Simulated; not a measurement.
## Abstraction of Cl: CH2ClF + MgH → CH2F + MgHCl

Species: CH2ClF (chlorofluoromethane) `FCCl`, singlet; MgH, doublet; CH2F `[CH2]F`, doublet; MgHCl `[MgH][Cl]`, singlet. A radical takes Cl: the energy is the difference in strength between the C–Cl bond broken and the Mg–Cl bond made.

Shapes, held fixed at every level: PBE0-D4/def2-TZVP. Programs: an electronic-structure code. The zero-point and thermal change to 298 K, harmonic and unscaled (PBE0-D4/def2-TZVP), is -7.1 kJ/mol.

```json
{"level": "SPW92/def2-TZVPP", "kind": "LDA", "ΔH(298 K) (kJ/mol)": "-76.9", "less CCSD(T)/def2-TZVPP": "+42.0", "core time (sum over the molecules)": "3.8 s"}
{"level": "r2SCAN-D4/def2-TZVPP", "kind": "meta-GGA", "ΔH(298 K) (kJ/mol)": "-127.3", "less CCSD(T)/def2-TZVPP": "-8.4", "core time (sum over the molecules)": "14 s"}
{"level": "B3LYP-D4/def2-TZVPP", "kind": "global hybrid", "ΔH(298 K) (kJ/mol)": "-120.6", "less CCSD(T)/def2-TZVPP": "-1.7", "core time (sum over the molecules)": "7.6 s"}
{"level": "BHLYP-D4/def2-TZVPP", "kind": "global hybrid", "ΔH(298 K) (kJ/mol)": "-132.7", "less CCSD(T)/def2-TZVPP": "-13.8", "core time (sum over the molecules)": "6 s"}
{"level": "r2SCAN0-D4/def2-TZVPP", "kind": "global hybrid", "ΔH(298 K) (kJ/mol)": "-130.7", "less CCSD(T)/def2-TZVPP": "-11.8", "core time (sum over the molecules)": "11 s"}
{"level": "CCSD(T)/def2-SVP", "kind": "coupled cluster or CI", "ΔH(298 K) (kJ/mol)": "-129.1", "less CCSD(T)/def2-TZVPP": "-10.2", "core time (sum over the molecules)": "4.8 s"}
{"level": "CCSD/def2-SVP", "kind": "coupled cluster or CI", "ΔH(298 K) (kJ/mol)": "-133.8", "less CCSD(T)/def2-TZVPP": "-14.9", "core time (sum over the molecules)": "–"}
{"level": "CCSD(T)/def2-TZVPP", "kind": "coupled cluster or CI", "ΔH(298 K) (kJ/mol)": "-118.9", "less CCSD(T)/def2-TZVPP": "0.0", "core time (sum over the molecules)": "23 s"}
```

The highest level, CCSD(T)/def2-TZVPP, gives ΔH(298 K) = -118.9 kJ/mol; the levels span -133.8 to -76.9. The column of differences is taken from that level and isn't an error. No measured value is set beside it here. Open shells run unrestricted unless RO is named. Correlated rows may include outer-core shells of Mg, which these sets cover unevenly. Core time is wall time times threads, on shared x86 and Arm servers, and rough.

Cost: 32 timed runs behind this (inputs of 2 to 5 atoms) needed 0.25 to 9.5 s of wall time each (median 0.85 s), on 2 to 4 threads of AMD EPYC 7R13 or Arm Neoverse V2 (where recorded). For example: CCSD(T)/def2-SVP single point (4 runs), 0.25 to 0.72 s each; BHLYP-D4/def2-TZVPP single point (4 runs), 0.45 to 0.75 s each; B3LYP-D4/def2-TZVPP single point (4 runs), 0.55 to 0.9 s each; r2SCAN-D4/def2-TZVPP single point (4 runs), 0.9 to 1.9 s each; CCSD(T)/def2-TZVPP single point (4 runs), 0.9 to 2.9 s each; PBE0-D4/def2-TZVP vibrational analysis (4 runs), 3.8 to 9.5 s each. The times give a sense of scale, and aren't a controlled comparison. Some hosts were shared, and the program was a development build.
